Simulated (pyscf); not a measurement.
One substitution on the doublet surface with elements of a group swapped: a radical XH₃• attacks the centre Y of YH₄ (Si, Sn or Ge) and drives out H•. ωB97M-D3(BJ)/def2-TZVP, eV, from the separated reactants. Single points on ωB97X-D3(BJ)/def2-SVP structures (PySCF, gas phase).

```tsv
step	barrier	reaction energy	imaginary mode (i cm⁻¹)
GeH₃• + SiH₄ -> H₃Si–GeH₃ + H•	1.11	+0.94	564
SnH₃• + SnH₄ → H₃Sn–SnH₃ + H•	0.94	+0.88	312
SnH₃• + GeH₄ -> H₃Ge–SnH₃ + H•	?	?	452
```

**Question.** Some entries are withheld; supply them.

**Answer.** 
- SnH₃• + GeH₄ -> H₃Ge–SnH₃ + H•, barrier: 1.21
- SnH₃• + GeH₄ -> H₃Ge–SnH₃ + H•, reaction energy: +1.07

Each row is the saddle that its search found. Elements up to Kr have no core potential and no relativistic terms here. Elements past Kr carry the def2 core potentials, without spin-orbit coupling.
